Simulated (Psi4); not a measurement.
# UBHLYP/def2-SVPD run of Si2H3F (SMILES F[Si][SiH3]), part 2 of 2

Psi4 1.11. Earlier steps stand in the parts before.

## Step 3: The doublet cation: energy and gradient at UBHLYP/def2-SVPD

The input, fh3si2.py:

```python
import psi4

psi4.set_memory('1600 MB')
psi4.set_num_threads(1)
psi4.core.set_output_file('psi4.out', False)

molecule = psi4.geometry("""
1 2
F      0.305600    -2.264910     1.255600
Si     1.182750    -1.160380     0.372400
Si    -0.176850     0.540110    -0.272780
H     -1.296890     0.179960    -1.156100
H      0.771310     1.376770    -1.009080
H     -0.785920     1.328460     0.809960
symmetry c1
no_reorient
no_com
""")

options = {'basis': 'def2-SVPD', 'reference': 'uks', 'puream': True, 'e_convergence': 1e-09, 'd_convergence': 1e-08, 'scf_type': 'pk', 'dft_radial_points': 99, 'dft_spherical_points': 590, 'maxiter': 200}
psi4.set_options(options)

e = psi4.gradient('bhhlyp', molecule=molecule)
print('gradient / Eh bohr^-1')
print(e.np.round(6))
for k, v in sorted(psi4.core.scalar_variables().items()):
    print(f'{k:45s} {v:18.10f}')
```

The run is started by

```console
python fh3si2.py
```

psi4.out:

```text
gradient() will perform analytic gradient computation.

   => Loading Basis Set <=

    Name: DEF2-SVPD
    Role: ORBITAL
    Keyword: BASIS

         ---------------------------------------------------------
                                   SCF
                              UKS Reference
                        1 Threads,   1525 MiB Core
         ---------------------------------------------------------

  ==> Geometry <==

    Molecular point group: c1
    Full point group: C1

    Geometry (in Angstrom), charge = 1, multiplicity = 2:

       Center              X                  Y                   Z               Mass
    ------------   -----------------  -----------------  -----------------  -----------------
         F            0.305600000000    -2.264910000000     1.255600000000    18.998403162730
         SI           1.182750000000    -1.160380000000     0.372400000000    27.976926534650
         SI          -0.176850000000     0.540110000000    -0.272780000000    27.976926534650
         H           -1.296890000000     0.179960000000    -1.156100000000     1.007825032230
         H            0.771310000000     1.376770000000    -1.009080000000     1.007825032230
         H           -0.785920000000     1.328460000000     0.809960000000     1.007825032230

  Running in c1 symmetry.

  Rotational constants: A =      0.61678  B =      0.08180  C =      0.07396 [cm^-1]
  Rotational constants: A =  18490.71554  B =   2452.40081  C =   2217.36633 [MHz]
  Nuclear repulsion =  132.965292027693152

  Charge       = 1
  Multiplicity = 2
  Electrons    = 39
  Nalpha       = 20
  Nbeta        = 19

  ==> Algorithm <==

  SCF Algorithm Type is PK.
  DIIS enabled.
  MOM disabled.
  Fractional occupation disabled.
  Guess Type is SAD.
  Energy threshold   = 1.00e-09
  Density threshold  = 1.00e-08
  Integral threshold = 1.00e-12

  ==> Primary Basis <==

  Basis Set: DEF2-SVPD
    Blend: DEF2-SVPD
    Number of shells: 41
    Number of basis functions: 95
    Number of Cartesian functions: 101
    Spherical Harmonics?: true
    Max angular momentum: 2

  ==> DFT Potential <==

   => LibXC <=

    Version 7.1.2

   => Composite Functional: BHANDHLYP <=

    BHandHLYP Hyb-GGA Exchange-Correlation Functional

    Defined through Gaussian implementation.

    Deriv               =              1
    GGA                 =           TRUE
    Meta                =          FALSE

    Exchange Hybrid     =           TRUE
    MP2 Hybrid          =          FALSE

   => Exchange Functionals <=

    0.5000         Becke 88

   => Exact (HF) Exchange <=

    0.5000               HF

   => Correlation Functionals <=

    1.0000   Lee, Yang & Parr

   => LibXC Density Thresholds  <==

    XC_HYB_GGA_XC_BHANDHLYP:  1.00E-15

   => Molecular Quadrature <=

    Radial Scheme          =       TREUTLER
    Pruning Scheme         =           NONE
    Nuclear Scheme         =       TREUTLER

    Blocking Scheme        =         OCTREE
    BS radius alpha        =              1
    Pruning alpha          =              1
    Radial Points          =             99
    Spherical Points       =            590
    Total Points           =         336376
    Total Blocks           =           2448
    Max Points             =            256
    Max Functions          =             94
    Weights Tolerance      =       1.00E-15

  ==> Integral Setup <==

  Using in-core PK algorithm.
   Calculation information:
      Number of atoms:                   6
      Number of AO shells:              41
      Number of primitives:             73
      Number of atomic orbitals:       101
      Number of basis functions:        95

      Integral cutoff                 1.00e-12
      Number of threads:                 1

  Performing in-core PK
  Using 20798160 doubles for integral storage.
  We computed 348342 shell quartets total.
  Whereas there are 371091 unique shell quartets.

  ==> DiskJK: Disk-Based J/K Matrices <==

    J tasked:                  Yes
    K tasked:                  Yes
    wK tasked:                  No
    Memory [MiB]:              621
    Schwarz Cutoff:          1E-12

  Cached 50.0% of DFT collocation blocks in 0.383 [GiB].

  Minimum eigenvalue in the overlap matrix is 3.4601525038E-04.
  Reciprocal condition number of the overlap matrix is 5.0165444582E-05.
    Using symmetric orthogonalization.

  ==> Pre-Iterations <==

  SCF Guess: Superposition of Atomic Densities via on-the-fly atomic UHF (no occupation information).

   -------------------------
    Irrep   Nso     Nmo
   -------------------------
     A         95      95
   -------------------------
    Total      95      95
   -------------------------

  ==> Iterations <==

                        Total Energy        Delta E     RMS |[F,P]|

   @UKS iter SAD:  -679.68401706507450   -6.79684e+02   0.00000e+00
   @UKS iter   1:  -679.92096523804832   -2.36948e-01   4.13546e-03 ADIIS/DIIS
   @UKS iter   2:  -679.88271230110945    3.82529e-02   6.10456e-03 ADIIS/DIIS
   @UKS iter   3:  -680.00413634204483   -1.21424e-01   5.23142e-04 ADIIS/DIIS
   @UKS iter   4:  -680.00577313163933   -1.63679e-03   1.32128e-04 ADIIS/DIIS
   @UKS iter   5:  -680.00597884876083   -2.05717e-04   2.68382e-05 DIIS
   @UKS iter   6:  -680.00599607362528   -1.72249e-05   8.80175e-06 DIIS
   @UKS iter   7:  -680.00599788634497   -1.81272e-06   3.39108e-06 DIIS
   @UKS iter   8:  -680.00599819920262   -3.12858e-07   9.01438e-07 DIIS
   @UKS iter   9:  -680.00599822346840   -2.42658e-08   2.26370e-07 DIIS
   @UKS iter  10:  -680.00599822469553   -1.22714e-09   8.52912e-08 DIIS
   @UKS iter  11:  -680.00599822486743   -1.71894e-10   3.49672e-08 DIIS
   @UKS iter  12:  -680.00599822489733   -2.98996e-11   1.13897e-08 DIIS
   @UKS iter  13:  -680.00599822490051   -3.18323e-12   4.05067e-09 DIIS
  Energy and wave function converged.

  ==> Post-Iterations <==

   Electrons on quadrature grid:
      Nalpha   =   19.9999987516 ; deviation = -1.248e-06
      Nbeta    =   18.9999988087 ; deviation = -1.191e-06
      Ntotal   =   38.9999975603 ; deviation = -2.440e-06

   @Spin Contamination Metric:   7.364149511E-03
   @S^2 Expected:                7.500000000E-01
   @S^2 Observed:                7.573641495E-01
   @S   Expected:                5.000000000E-01
   @S   Observed:                5.000000000E-01

    Orbital Energies [Eh]
    ---------------------

    Alpha Occupied:

       1A    -67.503139     2A    -67.360154     3A    -25.551727
       4A     -5.969718     5A     -5.841847     6A     -4.236716
       7A     -4.236249     8A     -4.232023     9A     -4.112239
      10A     -4.106555    11A     -4.106434    12A     -1.553387
      13A     -0.903716    14A     -0.832549    15A     -0.767682
      16A     -0.757216    17A     -0.706538    18A     -0.621868
      19A     -0.621305    20A     -0.556919

    Alpha Virtual:

      21A     -0.327156    22A     -0.213137    23A     -0.145237
      24A     -0.132329    25A     -0.123416    26A     -0.110460
      27A     -0.078404    28A     -0.064632    29A     -0.053363
      30A     -0.036068    31A     -0.002030    32A      0.002412
      33A      0.008967    34A      0.014304    35A      0.018587
      36A      0.021206    37A      0.054531    38A      0.091290
      39A      0.103690    40A      0.107024    41A      0.108307
      42A      0.116123    43A      0.143854    44A      0.159736
      45A      0.177317    46A      0.186336    47A      0.193228
      48A      0.209919    49A      0.227963    50A      0.233921
      51A      0.263319    52A      0.279121    53A      0.284930
      54A      0.331661    55A      0.338069    56A      0.351387
      57A      0.377787    58A      0.383988    59A      0.419918
      60A      0.444101    61A      0.503489    62A      0.518090
      63A      0.519394    64A      0.530292    65A      0.560237
      66A      0.564627    67A      0.594563    68A      0.632834
      69A      0.663708    70A      0.670375    71A      0.740639
      72A      0.745133    73A      0.780179    74A      0.818885
      75A      0.929890    76A      0.936033    77A      0.956532
      78A      1.307445    79A      1.350925    80A      1.471649
      81A      1.538509    82A      1.593176    83A      1.657243
      84A      1.681272    85A      1.776218    86A      1.808893
      87A      1.948171    88A      1.955141    89A      2.141170
      90A      2.183867    91A      3.238255    92A      3.238347
      93A      3.251263    94A      3.283718    95A      3.381577

    Beta Occupied:

       1A    -67.499024     2A    -67.358659     3A    -25.548682
       4A     -5.964313     5A     -5.840010     6A     -4.233670
       7A     -4.229897     8A     -4.223138     9A     -4.106546
      10A     -4.105804    11A     -4.105559    12A     -1.546122
      13A     -0.880960    14A     -0.820446    15A     -0.755265
      16A     -0.748413    17A     -0.676827    18A     -0.617172
      19A     -0.615508

    Beta Virtual:

      20A     -0.359306    21A     -0.315137    22A     -0.200543
      23A     -0.133133    24A     -0.126537    25A     -0.112585
      26A     -0.105533    27A     -0.070617    28A     -0.055815
      29A     -0.045718    30A     -0.027335    31A     -0.001529
      32A      0.002208    33A      0.012863    34A      0.014502
      35A      0.021508    36A      0.022767    37A      0.057355
      38A      0.094447    39A      0.106452    40A      0.108295
      41A      0.108896    42A      0.116731    43A      0.145344
      44A      0.160583    45A      0.183581    46A      0.188814
      47A      0.197290    48A      0.213645    49A      0.229603
      50A      0.237207    51A      0.265695    52A      0.281714
      53A      0.297150    54A      0.343647    55A      0.351261
      56A      0.355968    57A      0.385820    58A      0.389919
      59A      0.423804    60A      0.446320    61A      0.505852
      62A      0.520381    63A      0.526324    64A      0.533818
      65A      0.570970    66A      0.571346    67A      0.602424
      68A      0.636274    69A      0.668569    70A      0.678478
      71A      0.742165    72A      0.747199    73A      0.788291
      74A      0.826907    75A      0.931437    76A      0.940164
      77A      0.963830    78A      1.308722    79A      1.358935
      80A      1.474067    81A      1.541921    82A      1.596038
      83A      1.659052    84A      1.683944    85A      1.778292
      86A      1.811857    87A      1.951073    88A      1.958001
      89A      2.144774    90A      2.185765    91A      3.242190
      92A      3.244113    93A      3.254196    94A      3.288934
      95A      3.385903

    Final Occupation by Irrep:
              A
    DOCC [    19 ]
    SOCC [     1 ]
    NA   [    20 ]
    NB   [    19 ]

  @UKS Final Energy:  -680.00599822490051

   => Energetics <=

    Nuclear Repulsion Energy =            132.9652920276931525
    One-Electron Energy =               -1197.9311341883242221
    Two-Electron Energy =                 412.2585710799589833
    DFT Exchange-Correlation Energy =     -27.2987271442283621
    Empirical Dispersion Energy =           0.0000000000000000
    VV10 Nonlocal Energy =                  0.0000000000000000
    Total Energy =                       -680.0059982249005088

  UHF NO Occupations:
  HONO-2 :   18  A 1.9997774
  HONO-1 :   19  A 1.9967429
  HONO-0 :   20  A 1.0000000
  LUNO+0 :   21  A 0.0032571
  LUNO+1 :   22  A 0.0002226
  LUNO+2 :   23  A 0.0001235
  LUNO+3 :   24  A 0.0000317

Computation Completed

Properties will be evaluated at   0.000000,   0.000000,   0.000000 [a0]

Properties computed using the SCF density matrix

 Multipole Moments:

 ------------------------------------------------------------------------------------
     Multipole            Electronic (a.u.)      Nuclear  (a.u.)        Total (a.u.)
 ------------------------------------------------------------------------------------

 L = 1.  Multiply by 2.5417464519 to convert [e a0] to [Debye]
 Dipole X            :        -27.7510640           29.3313841            1.5803200
 Dipole Y            :         48.7712276          -49.4782834           -0.7070558
 Dipole Z            :        -21.4307633           21.4292297           -0.0015336
 Magnitude           :                                                    1.7312833

 ------------------------------------------------------------------------------------

	total time  =         21 seconds =       0.35 minutes

         ------------------------------------------------------------
                                   SCF GRAD
         ------------------------------------------------------------

  ==> Geometry <==

    Molecular point group: c1
    Full point group: C1

    Geometry (in Angstrom), charge = 1, multiplicity = 2:

       Center              X                  Y                   Z               Mass
    ------------   -----------------  -----------------  -----------------  -----------------
         F            0.305600000000    -2.264910000000     1.255600000000    18.998403162730
         SI           1.182750000000    -1.160380000000     0.372400000000    27.976926534650
         SI          -0.176850000000     0.540110000000    -0.272780000000    27.976926534650
         H           -1.296890000000     0.179960000000    -1.156100000000     1.007825032230
         H            0.771310000000     1.376770000000    -1.009080000000     1.007825032230
         H           -0.785920000000     1.328460000000     0.809960000000     1.007825032230

  Nuclear repulsion =  132.965292027693152

  ==> Basis Set <==

  Basis Set: DEF2-SVPD
    Blend: DEF2-SVPD
    Number of shells: 41
    Number of basis functions: 95
    Number of Cartesian functions: 101
    Spherical Harmonics?: true
    Max angular momentum: 2

  ==> DirectJKGrad: Integral-Direct SCF Gradients <==

    Gradient:                    1
    J tasked:                  Yes
    K tasked:                  Yes
    wK tasked:                  No
    Integrals threads:           1
    Schwarz Cutoff:          1E-12

  ==> DFT Potential <==

   => LibXC <=

    Version 7.1.2

   => Composite Functional: BHANDHLYP <=

    BHandHLYP Hyb-GGA Exchange-Correlation Functional

    Defined through Gaussian implementation.

    Deriv               =              1
    GGA                 =           TRUE
    Meta                =          FALSE

    Exchange Hybrid     =           TRUE
    MP2 Hybrid          =          FALSE

   => Exchange Functionals <=

    0.5000         Becke 88

   => Exact (HF) Exchange <=

    0.5000               HF

   => Correlation Functionals <=

    1.0000   Lee, Yang & Parr

   => LibXC Density Thresholds  <==

    XC_HYB_GGA_XC_BHANDHLYP:  1.00E-15

   => Molecular Quadrature <=

    Radial Scheme          =       TREUTLER
    Pruning Scheme         =           NONE
    Nuclear Scheme         =       TREUTLER

    Blocking Scheme        =         OCTREE
    BS radius alpha        =              1
    Pruning alpha          =              1
    Radial Points          =             99
    Spherical Points       =            590
    Total Points           =         336376
    Total Blocks           =           2448
    Max Points             =            256
    Max Functions          =             94
    Weights Tolerance      =       1.00E-15

  -Total Gradient:
     Atom            X                  Y                   Z
    ------   -----------------  -----------------  -----------------
       1       -0.028215054542    -0.031452547269     0.026001671515
       2        0.011719369113     0.061892614109    -0.039564692366
       3        0.033972521062    -0.053270941158     0.022369785878
       4       -0.002999815649     0.015314705920     0.002194799991
       5       -0.007616547986     0.000807698733     0.001470029796
       6       -0.006854092418     0.006674912011    -0.012453451413

	total time  =          4 seconds =       0.07 minutes
```

Standard output:

```text
Memory set to   1.490 GiB by Python driver.
  Threads set to 1 by Python driver.
gradient / Eh bohr^-1
[[-0.028215 -0.031453  0.026002]
 [ 0.011719  0.061893 -0.039565]
 [ 0.033973 -0.053271  0.02237 ]
 [-0.003     0.015315  0.002195]
 [-0.007617  0.000808  0.00147 ]
 [-0.006854  0.006675 -0.012453]]
CURRENT ENERGY                                   -680.0059982249
CURRENT REFERENCE ENERGY                         -680.0059982249
DD SOLVATION ENERGY                                 0.0000000000
DFT FUNCTIONAL TOTAL ENERGY                      -680.0059982249
DFT TOTAL ENERGY                                 -680.0059982249
DFT VV10 ENERGY                                     0.0000000000
DFT XC ENERGY                                     -27.2987271442
GRID ELECTRONS ALPHA                               19.9999987516
GRID ELECTRONS BETA                                18.9999988087
GRID ELECTRONS TOTAL                               38.9999975603
NUCLEAR REPULSION ENERGY                          132.9652920277
ONE-ELECTRON ENERGY                             -1197.9311341883
PCM POLARIZATION ENERGY                             0.0000000000
PE ENERGY                                           0.0000000000
SCF ITERATION ENERGY                             -680.0059982249
SCF ITERATIONS                                     13.0000000000
SCF TOTAL ENERGY                                 -680.0059982249
TWO-ELECTRON ENERGY                               412.2585710800
XC GRID RADIAL POINTS                              99.0000000000
XC GRID SPHERICAL POINTS                          590.0000000000
XC GRID TOTAL POINTS                           336376.0000000000
```

It took 27 s on 1 thread of Intel Xeon 6975P-C (Granite Rapids), shared host; peak memory 0.77 GiB.

## Step 4: What came out

What follows sums up all 2 parts.

At UBHLYP/def2-SVPD:

| quantity | value |
| --- | --- |
| triplet Si2H3F: total energy | -680.28857 Eh |
| triplet Si2H3F: dipole moment | 1.63 D |
| triplet Si2H3F: HOMO energy (highest over α and β) | -6.44 eV |
| triplet Si2H3F: LUMO energy (lowest over α and β) | -3.15 eV |
| triplet Si2H3F: ⟨S²⟩ | 2.005 |
| doublet cation: total energy | -680.00600 Eh |
| doublet cation: HOMO energy (highest over α and β) | -15.15 eV |
| doublet cation: LUMO energy (lowest over α and β) | -9.78 eV |
| doublet cation: ⟨S²⟩ | 0.757 |
| doublet cation: largest force on an atom | 3.825 eV/Å |
| vertical ionisation energy (to the doublet cation) | 7.689 eV |

The vertical ionisation energy comes to 7.69 eV (742 kJ/mol).
